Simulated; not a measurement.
We consider rock-salt TiC, described by PBE (plane waves, PAW).

Settings: plane-wave cutoff 500 eV, 14×14×1 k mesh (along the axes of the cell as run), Fermi–Dirac smearing 0.05 eV, scalar-relativistic PAW data made under PBE.

What does this level give for the surface energy of the (100) face and work function of the (100) face?


surface energy of the (100) face: 1.63 J/m²
work function of the (100) face: 4.53 eV

The slab of 12 atoms is relaxed and unreconstructed.

Computed values are for the static lattice.
